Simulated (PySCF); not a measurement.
# doublet CHNS+: levels of theory compared

Wanted: a comparison of 6 runs (UHF/STO-3G, UHF/3-21G, UB3LYP/6-31G*, U-wB97M-V/def2-TZVP, UB2PLYP/def2-TZVP, USCS-MP2/def2-TZVP) of doublet CHNS+. The job is set up through a Python script.

Program for the calculation: PySCF 2.14.0.

2 further runs of the same task are left out: 2 set aside as unsound or not needed.

### Step 1. The structure to begin with

CHNS+: 4 atoms, total charge +1, spin state doublet. SMILES of the parent species: `N=C=S`. The coordinates come from a PBE0-D4/def2-TZVP relaxation. That shape belongs to the parent species and isn't relaxed for this state.

Bond lengths: N1–C2 1.197 Å, C2–S3 1.563 Å, N1–H4 1.004 Å. Angles: N1–C2–S3 174.4°, C2–N1–H4 132.5°.

### Step 2. The energy at UHF/STO-3G (run 1)

The input, input.py:

```python
from pyscf import gto

mol = gto.M(
    atom='''
N     -0.472564     1.199315    -0.898130
C      0.578729    -0.389643     0.322538
S      2.197525    -2.337950     1.843107
H     -2.303708     1.528259    -1.267515
''',
    max_memory=1860,
    verbose=3,
    unit='bohr',
    basis='sto-3g',
    spin=1,
    charge=1,
)

mf = mol.UHF()
mf.conv_tol = 1e-10
mf.kernel()
if not mf.converged:
    mf = mf.newton().run(mf.mo_coeff, mf.mo_occ)

e_tot = mf.e_tot
print(f'total energy: {e_tot:.8f} hartree')
```

Command:

```sh
$ OMP_NUM_THREADS=1 python input.py
```

Log:

```text
converged SCF energy = -484.62301086639  <S^2> = 0.97054506  2S+1 = 2.2095656
total energy: -484.62301087 hartree
```

Wall time 0.64 s (1 thread of Arm Neoverse V2, shared host); peak memory 0.12 GiB.

### Step 3. The energy at UHF/3-21G (run 2)

The input, calc.py:

```python
from pyscf import gto

mol = gto.Mole()
mol.atom = 'N -0.250070 0.634650 -0.475270; C 0.306250 -0.206190 0.170680; S 1.162880 -1.237190 0.975330; H -1.219070 0.808720 -0.670740'
mol.basis = '3-21g'
mol.charge = 1
mol.spin = 1
mol.verbose = 3
mol.max_memory = 1860
mol.build()

mf = mol.UHF()
mf.conv_tol = 1e-10
mf.kernel()
if not mf.converged:
    mf = mf.newton().run(mf.mo_coeff, mf.mo_occ)

e_final = mf.e_tot
print('E(%s) = %.9f' % ('HF', e_final))
```

Command:

```sh
$ OMP_NUM_THREADS=1 python calc.py
```

Log:

```text
converged SCF energy = -487.594154701933  <S^2> = 0.94177804  2S+1 = 2.1833717
E(HF) = -487.594154702
```

It took 0.66 s on 1 thread of Arm Neoverse V2, shared host; peak memory 0.12 GiB.

### Step 4. The energy at UB3LYP/6-31G(d) (spherical functions) (run 3)

The input, input.py:

```python
from pyscf import gto, dft

mol = gto.Mole()
mol.atom = '''
N       -0.250070       0.634650      -0.475270
C        0.306250      -0.206190       0.170680
S        1.162880      -1.237190       0.975330
H       -1.219070       0.808720      -0.670740
'''
mol.spin = 1
mol.basis = '6-31g*'
mol.verbose = 3
mol.max_memory = 1860
mol.charge = 1
mol.build()

myscf = dft.UKS(mol)
myscf.xc = 'b3lyp'
myscf.grids.level = 5
myscf.conv_tol = 1e-10
myscf.kernel()
if not myscf.converged:
    myscf = myscf.newton().run(myscf.mo_coeff, myscf.mo_occ)

e_tot = myscf.e_tot
print('E(%s) = %.9f' % ('B3LYP', e_tot))
```

Command:

```sh
$ OMP_NUM_THREADS=1 python input.py
```

Log:

```text
converged SCF energy = -491.263354616986  <S^2> = 0.77006959  2S+1 = 2.0199699
E(B3LYP) = -491.263354617
```

It took 9.3 s on 1 thread of Arm Neoverse V2, shared host; peak memory 0.28 GiB.

Runs 4 to 5 aren't shown in full; the table further down has their settings and results.

### Step 5. A single-point energy at USCS-MP2/def2-TZVP (run 6)

The input, job.py:

```python
from pyscf import gto, mp

mol = gto.Mole()
mol.atom = [
    ('N', (-0.250070, 0.634650, -0.475270)),
    ('C', (0.306250, -0.206190, 0.170680)),
    ('S', (1.162880, -1.237190, 0.975330)),
    ('H', (-1.219070, 0.808720, -0.670740)),
]
mol.verbose = 3
mol.basis = 'def2-tzvp'
mol.max_memory = 1860
mol.charge = 1
mol.spin = 1
mol.build()

hf = mol.UHF()
hf.conv_tol = 1e-10
hf.kernel()
if not hf.converged:
    hf = hf.newton().run(hf.mo_coeff, hf.mo_occ)

pt = mp.MP2(hf, frozen=7).run()
e_tot = hf.e_tot + 1.2 * pt.e_corr_os + pt.e_corr_ss / 3
print('Final energy', e_tot)
```

Command:

```sh
$ OMP_NUM_THREADS=1 python job.py
```

Log:

```text
converged SCF energy = -490.142133548261  <S^2> = 0.9419844  2S+1 = 2.1835608
E(UMP2) = -490.591008345938  E_corr = -0.448874797677179
E(SCS-UMP2) = -490.581336472948  E_corr = -0.439202924687129
Final energy -490.5813364729476
```

Run time: 4.8 s. Hardware: 1 thread of Arm Neoverse V2, shared host; peak memory 0.27 GiB.

### Step 6. All runs side by side

| run | level | integration grid | nlc grid | energy (Eh) | HOMO energy (eV) | LUMO energy (eV) | ⟨S²⟩ | wall time |
| --- | --- | --- | --- | --- | --- | --- | --- | --- |
| 1 | UHF/STO-3G | – | – | -484.623011 | -15.93 | -4.63 | 0.971 | 0.64 s |
| 2 | UHF/3-21G | – | – | -487.594155 | -17.64 | -7.63 | 0.942 | 0.66 s |
| 3 | UB3LYP/6-31G* (spherical functions) | 5 | – | -491.263355 | -15.05 | -12.68 | 0.770 | 9.3 s |
| 4 | U-wB97M-V/def2-TZVP | 5 | 1 | -491.269491 | -17.40 | -10.28 | 0.773 | 95 s |
| 5 | UB2PLYP/def2-TZVP | 5 | – | -491.122794 | -16.28 | -10.62 | 0.813 | 29 s |
| 6 | USCS-MP2/def2-TZVP | – | – | -490.581336 | -17.84 | -7.36 | 0.942 | 4.8 s |

### Step 7. Results

| quantity | value |
| --- | --- |
| run 6: total energy | -490.58134 Eh |
| run 6: HOMO energy (Hartree–Fock orbitals) (highest over α and β) | -17.84 eV |
| run 6: LUMO energy (Hartree–Fock orbitals) (lowest over α and β) | -7.36 eV |
| run 6: correlation energy (7 core orbitals frozen) | -439.2 mEh |
| run 6: ⟨S²⟩ of the reference determinant | 0.942 |

Totals of different functionals can't be ranked against each other. In run 1 the basis is minimal, so the values are rough. Spin contamination of the reference: run 1 ⟨S²⟩ = 0.97, run 6 ⟨S²⟩ = 0.94, run 2 ⟨S²⟩ = 0.94. All runs together took 2.3 min, the longest 95 s.
